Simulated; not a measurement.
Input file:

```yaml
crystal:
  periodic: [false, false, false]
  atoms:
    - {symbol: Al, position_ang: [0.000000, 0.000000, 1.586946]}
    - {symbol: O, position_ang: [0.000000, 0.000000, -0.146400]}
    - {symbol: O, position_ang: [0.000000, 0.000000, -1.440545]}
basis:
  gaussian: {orbitals: 6-31G, fitting: {mean_field: def2-universal-jkfit}}
magnetization: {spin_polarized: false, initial_magnetization: 1}
hamiltonian: {pseudopotentials: {relativity: scalar}}
correlation: {method: fic_mrcisd_q, electrons: outside_noble_gas, active_space: {window: {electrons: 5, orbitals: 3}, states: [{multiplicity: 2, weights: [1, 1, 1]}]}}
accuracy: high
```

```sh
$ dft run in.yaml --threads 1 --pin off --events-out ev --progress --plain --max-ram 2393MiB
```

(1) Roughly how long does this take on 1 thread of Arm Neoverse V1, shared host, and how much host memory?

```
282 factors; integrals over basis functions are off by at most 3.4e-3 eV
mean field evaluation 1: about -10664.5433 eV, gradient 1.5e1 eV
mean field evaluation 2: about -10665.5176 eV, gradient 7.3e0 eV
mean field evaluation 4: about -10665.8364 eV, gradient 2.0e0 eV
mean field evaluation 8: about -10665.8658 eV, gradient 2.1e-4 eV
mean field evaluation 16: about -10665.8212 eV, gradient 3.3e0 eV
mean field -10665.86581190 eV, -391.9633390040 hartree, gradient 3.0e-8 eV, S^2 0.750000; 2 other end points of the search recorded, 0 dependent functions left out
reference -10665.86581190 eV, -391.9633390040 hartree; 15, 14 occupied and 16, 17 virtual orbitals, 282 factors
state -10665.71850452 eV, -391.9579255575 hartree
state -10665.71850452 eV, -391.9579255575 hartree
state -10659.42289235 eV, -391.7265660775 hartree
contracted CI cycle   1: correlation 0.00000000 eV, 0.0000000000 hartree, residual 2.43e1 eV
contracted CI cycle   2: correlation -6.15959941 eV, -0.2263611031 hartree, residual 4.87e0 eV
contracted CI cycle   3: correlation -6.58764782 eV, -0.2420915921 hartree, residual 1.73e0 eV
contracted CI cycle   4: correlation -6.63930454 eV, -0.2439899416 hartree, residual 5.39e-1 eV
contracted CI cycle   5: correlation -6.64548713 eV, -0.2442171474 hartree, residual 2.22e-1 eV
...
state -10665.71850452 eV, -391.9579255575 hartree; corrected -10673.06350840 eV, -392.2278494713 hartree
state -10665.71850452 eV, -391.9579255575 hartree; corrected -10673.06350840 eV, -392.2278494713 hartree
...
contracted CI cycle  12: correlation -7.87224661 eV, -0.2892997270 hartree, residual 1.19e-3 eV
contracted CI cycle  13: correlation -7.87224665 eV, -0.2892997283 hartree, residual 5.36e-4 eV
contracted CI cycle  14: correlation -7.87224665 eV, -0.2892997285 hartree, residual 2.38e-4 eV
contracted CI cycle  15: correlation -7.87224666 eV, -0.2892997286 hartree, residual 1.06e-4 eV
contracted CI cycle  16: correlation -7.87224666 eV, -0.2892997286 hartree, residual 4.12e-5 eV
contracted CI cycle  17: correlation -7.87224666 eV, -0.2892997286 hartree, residual 1.61e-5 eV
contracted CI cycle  18: correlation -7.87224666 eV, -0.2892997286 hartree, residual 5.69e-6 eV
contracted CI cycle  19: correlation -7.87224666 eV, -0.2892997286 hartree, residual 1.79e-6 eV
contracted CI cycle  20: correlation -7.87224666 eV, -0.2892997286 hartree, residual 6.49e-7 eV
contracted CI cycle  21: correlation -7.87224666 eV, -0.2892997286 hartree, residual 2.28e-7 eV
state -10659.42289235 eV, -391.7265660775 hartree; corrected -10670.54268372 eV, -392.1352108732 hartree
Total energy: -10672.22323351 eV, -392.1969699386 hartree
Relativity: scalar
```

Natural occupations, averaged over the states: 1.6667 1.6667 1.6667.

The total printed last is the weighted mean of the 3 states, 0.840 eV above the lowest of them, and is no single state's energy. Before any correction even the lowest state lies above the reference determinant, by 0.15 eV, so the averaged orbitals or the space serve it badly.

Results:

(1) 1.1 s wall and 0.16 GiB.
